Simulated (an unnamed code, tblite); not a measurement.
Cost and result up the ladder for the cluster C₅ (5 atoms). The state is a singlet with charge 0. Geometry: PBE-D4/def2-SVP.

Cartesian coordinates in Å:
```
C 0.000 -0.001 0.000
C 1.359 0.021 2.222
C -1.360 -0.019 -2.221
C -0.676 -0.010 -1.108
C 0.677 0.009 1.108
```

The unnamed code on 4 threads of Arm Neoverse V2 on a shared host; xTB runs through tblite. Times are rough, summed over both states, and most runs start from the orbitals of an earlier one. RPA@PBE/def2-TZVP serves as the yardstick here, not as an exact answer. The other state is a triplet at its own geometry.

The xTB rows come from tblite. HSE06 is defined as in plane-wave codes, on full-range PBE exchange. Correlated methods freeze 5 core orbitals. HOMO above LUMO, or a gap near zero within one spin, warns that the state may not be the lowest or that an electron is smeared out. The structure comes from a short search, and lower isomers may exist.

Run but left out: HF/STO-3G (singlet: restricted singlet, unstable in another Hartree–Fock run and untested here); HF/def2-TZVP, HF/def2-TZVPP (singlet: restricted singlet, unstable towards broken spin symmetry); BHLYP-D4/def2-TZVP, B2PLYP/def2-TZVP, MP2/def2-TZVP, MP2/def2-TZVPP, CCSD/def2-TZVPP, CCSD(T)/def2-TZVPP (triplet: ⟨S²⟩ 2.39 to 3.37, where a pure state has 2.00).

Correlated methods converge slowly with the basis.

xTB has no spin-polarisation term.

```tsv
level	functions	triplet − singlet (eV)	difference from RPA@PBE/def2-TZVP (eV)	remarks
PBE0-D4/def2-TZVP	155	1.93	-0.03	spin-contaminated (⟨S²⟩ 2.23) (triplet)
r2SCAN-D4/def2-TZVP	155	1.83	-0.13	spin-contaminated (⟨S²⟩ 2.23) (triplet)
LDA (SPW92)/def2-TZVP	155	1.88	-0.08	gap within one spin near zero (triplet)
GFN1-xTB	20	1.50	-0.46	–
HSE06-D4/def2-TZVP	155	1.95	-0.01	spin-contaminated (⟨S²⟩ 2.21) (triplet)
GFN2-xTB	20	1.58	-0.39	–
PBE-D4/def2-TZVP	155	1.89	-0.07	–
revPBE-D4/def2-TZVP	155	1.90	-0.06	–
RPA@PBE/def2-TZVP	155	1.96	0.00	–
```

Estimate how long each takes.

LDA (SPW92)/def2-TZVP 2.3 s; revPBE-D4/def2-TZVP 4.3 s; PBE-D4/def2-TZVP 4.3 s; RPA@PBE/def2-TZVP 4.9 s; PBE0-D4/def2-TZVP 5.2 s; HSE06-D4/def2-TZVP 5.3 s; r2SCAN-D4/def2-TZVP 9.1 s. On shared hardware such times vary by a factor of up to 3.
